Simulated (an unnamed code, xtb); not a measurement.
One start relaxed at several levels (xtb for GFN2-xTB, else the unnamed code in def2-TZVP; correlated levels with the program's default frozen cores; the unnamed code runs restricted): S4, start arrangement: rhombus.

```xyz
4

S     -1.0144     0.1840     0.2798
S     -0.0981     1.3673    -1.2551
S      1.0144    -0.1840    -0.2798
S      0.0981    -1.3673     1.2551
```
Charge 0, spin multiplicity 1.

MP2 started from a stationary point reached with B3LYP (VWN5)-D3(BJ)/def2-TZVP. The start has about D2h symmetry, which a relaxation tends to keep; saddle points are then followed down their imaginary modes, and whether a run stops on one can hang on numerical noise. Bonds are judged by distance (1.2 times the sum of covalent radii, 1.32 for bridging hydrogen, 1.5 where pieces are held stiffly; atoms across a flat four-ring of two O, N, S or halogen bridges, and doubly bridged s-block atoms, are not joined).

```json
[
 {"level": "GFN2-xTB", "first stationary point": "first-order saddle, 106i cm⁻¹", "lowering from it (kcal/mol)": "1.8", "final structure": "three-dimensional, 4 bonds (4 S with 2 neighbours) S1SSS1", "point group": "D2d", "S–S bonds (Å)": "2.113", "lowest mode (cm⁻¹)": "139", "rough cost (core-s, shared machine)": "-"},
 {"level": "B3LYP (VWN5)-D3(BJ)", "first stationary point": "first-order saddle, 157i cm⁻¹", "lowering from it (kcal/mol)": "6.5", "final structure": "three-dimensional, 4 bonds (4 S with 2 neighbours) S1SSS1", "point group": "D2d", "S–S bonds (Å)": "2.129", "lowest mode (cm⁻¹)": "198", "rough cost (core-s, shared machine)": "100"},
 {"level": "MP2", "first stationary point": "first-order saddle, 172i cm⁻¹", "lowering from it (kcal/mol)": "8.3", "final structure": "three-dimensional, 4 bonds (4 S with 2 neighbours) S1SSS1", "point group": "D2d", "S–S bonds (Å)": "[?]", "lowest mode (cm⁻¹)": "[?]", "rough cost (core-s, shared machine)": "200 (from a pre-relaxed start)"}
]
```

Estimate the withheld MP2 entries.


- MP2, S–S bonds (Å): 2.107
- MP2, lowest mode (cm⁻¹): 214

The multiplicity was held at 1; other spin states were not compared, and one may lie lower.
GFN2-xTB: Another start of this set ends 9.15 kcal/mol lower at this level (S=[S][S]=S; C2v).
B3LYP (VWN5)-D3(BJ): Another start of this set ends 18.7 kcal/mol lower at this level (S=[S][S]=S; C2v).
MP2: Another start of this set ends 1.15 kcal/mol lower at this level (planar, 3 bonds (3 S with 1 neighbour, 1 S with 3 neighbours); D3h).
